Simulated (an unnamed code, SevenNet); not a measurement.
# How the bulk modulus of chalcopyrite ZnSnP₂ moves with the method

No measured value is used here.

```
level (code)           value (GPa)  cell (Å³/atom)
---------------------  -----------  --------------
SevenNet-l3i5                 61.3           23.30
LDA (unnamed code)                  78.1           21.69
PBE (unnamed code)                  64.8           23.24
rVV10 (unnamed code)                64.0           23.51
r²SCAN+rVV10 (unnamed code)   (withheld)           22.36
```

**Question.** Complete the blanks.

**Answer.** 
- r²SCAN+rVV10 (unnamed code), value (GPa): 76.1

SevenNet-l3i5, LDA, PBE, rVV10, r²SCAN+rVV10: the relaxation could not lower the start's symmetry, so the cell can be a saddle point above a distorted one. Each level is taken at its own relaxed cell. Cutoffs differ between the levels. The unnamed code's density-functional and Hartree–Fock values are scalar-relativistic unless marked +SOC, with PAW data made under PBE.

Machine-learned potentials (SevenNet-l3i5) are trained on DFT data: a solid inside that data is no test of them.
